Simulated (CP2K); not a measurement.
**PBE/TZV2P-MOLOPT-PBE-GTH (core potential) run of CHClF2 (SMILES FC(F)Cl)**

What is the vertical singlet–triplet gap of CHClF2 at PBE/TZV2P-MOLOPT-PBE-GTH (core potential)? 

Program for the calculation: CP2K 2026.2.

1 further run of the same task is left out (set aside as unsound or not needed).

### Step 1. Starting point

CHClF2: 5 atoms, total charge 0, spin state singlet. SMILES: `FC(F)Cl`. Geometry: relaxed at PBE0-D4/def2-TZVP.

Bond lengths: F1–C2 1.334 Å, C2–F3 1.334 Å, C2–Cl4 1.763 Å, C2–H5 1.090 Å. Angles: F1–C2–F3 108.3°, F1–C2–Cl4 109.7°, F3–C2–Cl4 109.7°, F1–C2–H5 110.0°, F3–C2–H5 110.0°, Cl4–C2–H5 109.0°.

### Step 2. The energy at PBE/TZV2P-MOLOPT-PBE-GTH (core potential)

Input file run.inp:

```
&GLOBAL
 PROJECT_NAME run
 RUN_TYPE ENERGY
 PRINT_LEVEL MEDIUM
&END GLOBAL

&FORCE_EVAL
 METHOD QS
 &DFT
  BASIS_SET_FILE_NAME BASIS_MOLOPT_UZH
  POTENTIAL_FILE_NAME POTENTIAL_UZH
  CHARGE 0
  MULTIPLICITY 1
  ! Quickstep
  &QS
   METHOD GPW
   EPS_DEFAULT 1.0E-10
  &END QS
  ! real-space grids
  &MGRID
   CUTOFF 400
   REL_CUTOFF 50
   NGRIDS 4
  &END MGRID
  &POISSON
   PERIODIC NONE
   POISSON_SOLVER MULTIPOLE
  &END POISSON
  &SCF
   SCF_GUESS ATOMIC
   EPS_SCF 1.0E-06
   MAX_SCF 100
   ADDED_MOS 5
   &DIAGONALIZATION
    ALGORITHM STANDARD
   &END DIAGONALIZATION
   &MIXING
    METHOD PULAY_MIXING
    ALPHA 0.3
    NBUFFER 8
   &END MIXING
  &END SCF
  &XC
   &XC_FUNCTIONAL PBE
   &END XC_FUNCTIONAL
  &END XC
  ! extra output
  &PRINT
   &MOMENTS
    PERIODIC F
    REFERENCE COM
    MAX_MOMENT 1
   &END MOMENTS
   &MO ON
    ENERGIES T
    OCCUPATION_NUMBERS T
    NDIGITS 6
    &EACH
     QS_SCF 0
    &END EACH
    ADD_LAST NUMERIC
   &END MO
   &HIRSHFELD OFF
   &END HIRSHFELD
  &END PRINT
 &END DFT
 ! structure
 &SUBSYS
  ! box in angstrom
  &CELL
   ABC [angstrom] 9.4 8.8 9
   PERIODIC NONE
  &END CELL
  &COORD
   UNIT bohr
   F      0.0735103    -1.0735534     2.3098122
   C      0.2067360     0.0445975     0.0534792
   F      1.5953068    -1.4095467    -1.4681282
   Cl    -2.8553762     0.3947638    -1.2109365
   H      1.0744983     1.9044660     0.2377275
  &END COORD
  &TOPOLOGY
   &CENTER_COORDINATES
   &END CENTER_COORDINATES
  &END TOPOLOGY
  &KIND F
   BASIS_SET TZV2P-MOLOPT-PBE-GTH-q7
   POTENTIAL GTH-PBE-q7
  &END KIND
  &KIND C
   BASIS_SET TZV2P-MOLOPT-PBE-GTH-q4
   POTENTIAL GTH-PBE-q4
  &END KIND
  &KIND Cl
   BASIS_SET TZV2P-MOLOPT-PBE-GTH-q7
   POTENTIAL GTH-PBE-q7
  &END KIND
  &KIND H
   BASIS_SET TZV2P-MOLOPT-PBE-GTH-q1
   POTENTIAL GTH-PBE-q1
  &END KIND
 &END SUBSYS
&END FORCE_EVAL
```

Launch:

```sh
OMP_NUM_THREADS=1 cp2k.psmp -i run.inp > run.out 2>&1
```

What it wrote:

```text
CP2K| version string:                                       CP2K version 2026.2
[...]
 GLOBAL| Method name                                                        CP2K
[...]
 GLOBAL| Run type                                                         ENERGY
[...]
 DFT| Spin restricted Kohn-Sham (RKS) calculation                            RKS
 DFT| Multiplicity                                                             1
[...]
 DFT| Charge                                                                   0
[...]
 FUNCTIONAL| PBE:
 QS| Method:                                                                 GPW
[...]
 QS| Density cutoff [a.u.]:                                                200.0
[...]
 QS| Relative density cutoff [a.u.]:                                        25.0
[...]
                             - Atoms:                                          5
[...]
                             - Spherical basis functions:                    130
[...]
 Number of electrons:                                                         26
[...]
     1 NoMix/Diag. 0.30E+00    0.8     0.69369948       -69.8348580415 -6.98E+01
[...]
    18 Pulay/Diag. 0.30E+00    1.1     0.00000039       -69.7475564729 -3.20E-07
  *** SCF run converged in    18 steps ***
[...]
  Overlap energy of the core charge distribution:               0.00000032818499
  Self energy of the core charge distribution:               -177.14625466426301
  Core Hamiltonian energy:                                     48.65033426177146
  Hartree energy:                                              73.07179567373640
  Exchange-correlation energy:                                -14.32343207235638
  Total energy:                                               -69.74755647292653
[...]
                     Mulliken Population Analysis
 #  Atom  Element  Kind  Atomic population                           Net charge
       1     F        1          7.222461                             -0.222461
       2     C        2          3.408793                              0.591207
       3     F        1          7.222823                             -0.222823
       4     Cl       3          7.223259                             -0.223259
       5     H        4          0.922663                              0.077337
 # Total charge                             26.000000                  0.000000
[...]
  Dipole moment [Debye]
    X=  0.5190199E+00 Y=  0.1236736E+01 Z=  0.1007375E+00  Total=      1.3450079
 ENERGY| Total FORCE_EVAL ( QS ) energy [hartree]            -69.747556472926533
[...]
```

It took 21 s on 1 thread of Intel Xeon Platinum 8488C (Sapphire Rapids), shared host; peak memory 1.1 GiB.

### Step 3. The triplet, same level

Input file job.inp:

```
&GLOBAL
 PROJECT_NAME job
 RUN_TYPE ENERGY
 PRINT_LEVEL MEDIUM
&END GLOBAL
&FORCE_EVAL
 METHOD Quickstep
 &DFT
  BASIS_SET_FILE_NAME BASIS_MOLOPT_UZH
  POTENTIAL_FILE_NAME POTENTIAL_UZH
  CHARGE 0
  MULTIPLICITY 3
  SPIN_POLARIZED T
  &QS
   METHOD GPW
   EPS_DEFAULT 1.0E-10
  &END QS
  &MGRID
   CUTOFF 400
   REL_CUTOFF 50
   NGRIDS 4
  &END MGRID
  &POISSON
   PERIODIC NONE
   POISSON_SOLVER MULTIPOLE
  &END POISSON
  &SCF
   SCF_GUESS ATOMIC
   EPS_SCF 1.0E-06
   MAX_SCF 30
   &OT ON
    MINIMIZER DIIS
    PRECONDITIONER FULL_ALL
   &END OT
   &OUTER_SCF
    EPS_SCF 1.0E-06
    MAX_SCF 8
   &END OUTER_SCF
  &END SCF
  &XC
   &XC_FUNCTIONAL PBE
   &END XC_FUNCTIONAL
  &END XC
  &PRINT
   &MOMENTS
    PERIODIC F
    REFERENCE COM
    MAX_MOMENT 1
   &END MOMENTS
   &MO_CUBES
    NLUMO 5
    NHOMO -1
    WRITE_CUBE F
   &END MO_CUBES
   &HIRSHFELD OFF
   &END HIRSHFELD
  &END PRINT
 &END DFT
 &SUBSYS
  &CELL
   ABC [angstrom] 9.4 8.8 9
   PERIODIC NONE
  &END CELL
  &COORD
   UNIT bohr
   F      0.0735103    -1.0735534     2.3098122
   C      0.2067360     0.0445975     0.0534792
   F      1.5953068    -1.4095467    -1.4681282
   Cl    -2.8553762     0.3947638    -1.2109365
   H      1.0744983     1.9044660     0.2377275
  &END COORD
  &TOPOLOGY
   &CENTER_COORDINATES
   &END CENTER_COORDINATES
  &END TOPOLOGY
  &KIND F
   BASIS_SET TZV2P-MOLOPT-PBE-GTH-q7
   POTENTIAL GTH-PBE-q7
  &END KIND
  &KIND C
   BASIS_SET TZV2P-MOLOPT-PBE-GTH-q4
   POTENTIAL GTH-PBE-q4
  &END KIND
  &KIND Cl
   BASIS_SET TZV2P-MOLOPT-PBE-GTH-q7
   POTENTIAL GTH-PBE-q7
  &END KIND
  &KIND H
   BASIS_SET TZV2P-MOLOPT-PBE-GTH-q1
   POTENTIAL GTH-PBE-q1
  &END KIND
 &END SUBSYS
&END FORCE_EVAL
```

Launch:

```sh
OMP_NUM_THREADS=1 cp2k.psmp job.inp > job.out
```

What it wrote (excerpt; [...] marks lines left out):

```text
CP2K| version string:                                       CP2K version 2026.2
[...]
 GLOBAL| Method name                                                        CP2K
[...]
 GLOBAL| Run type                                                         ENERGY
[...]
 DFT| Spin unrestricted (spin-polarized) Kohn-Sham calculation               UKS
 DFT| Multiplicity                                                             3
[...]
 DFT| Charge                                                                   0
[...]
 FUNCTIONAL| PBE:
 QS| Method:                                                                 GPW
[...]
 QS| Density cutoff [a.u.]:                                                200.0
[...]
 QS| Relative density cutoff [a.u.]:                                        25.0
[...]
                             - Atoms:                                          5
[...]
                             - Spherical basis functions:                    130
[...]
 Number of electrons:                                                         14
[...]
     1 OT DIIS     0.15E+00    1.6     0.05860404       -67.7974409569 -6.78E+01
[...]
    21 OT DIIS     0.15E+00    1.7     0.00000093       -69.4892540271  2.02E-08
  *** SCF run converged in    21 steps ***
[...]
  Overlap energy of the core charge distribution:               0.00000032818499
  Self energy of the core charge distribution:               -177.14625466426301
  Core Hamiltonian energy:                                     49.04409102735859
  Hartree energy:                                              72.97398642307292
  Exchange-correlation energy:                                -14.36107714140895
  Total energy:                                               -69.48925402705545
[...]
                     Mulliken Population Analysis
 #  Atom  Element  Kind  Atomic population (alpha,beta) Net charge  Spin moment
       1     F        1         3.654772     3.616644    -0.271417     0.038128
       2     C        2         2.001377     1.476724     0.521899     0.524653
       3     F        1         3.654542     3.616250    -0.270792     0.038292
       4     Cl       3         4.200632     2.860482    -0.061115     1.340150
[...]
  Dipole moment [Debye]
    X=  0.3796412E-01 Y=  0.1250828E+01 Z= -0.9563140E-01  Total=      1.2550524
[...]
 HOMO - LUMO gap [eV] :    0.435274
 ENERGY| Total FORCE_EVAL ( QS ) energy [hartree]            -69.489254027055452
[...]
```

Run time: 2.3 min. Hardware: 1 thread of Intel Xeon Platinum 8488C (Sapphire Rapids), shared host; peak memory 0.89 GiB.

### Step 4. Outcome

Level: PBE/TZV2P-MOLOPT-PBE-GTH (core potential).

| quantity | value |
| --- | --- |
| singlet: total energy | -69.74756 Eh |
| singlet: dipole moment | 1.35 D |
| singlet: HOMO energy | -8.10 eV |
| singlet: LUMO energy | -0.79 eV |
| singlet: HOMO–LUMO gap | 7.30 eV |
| triplet: total energy | -69.48925 Eh |
| triplet: dipole moment | 1.26 D |
| triplet: HOMO energy (highest over α and β) | -1.30 eV |
| triplet: ⟨S²⟩ | 2.004 |
| vertical energy of the triplet above the singlet | 7.029 eV |

**Reading.** At this shape the triplet lies 7.03 eV (678 kJ/mol) above the singlet.
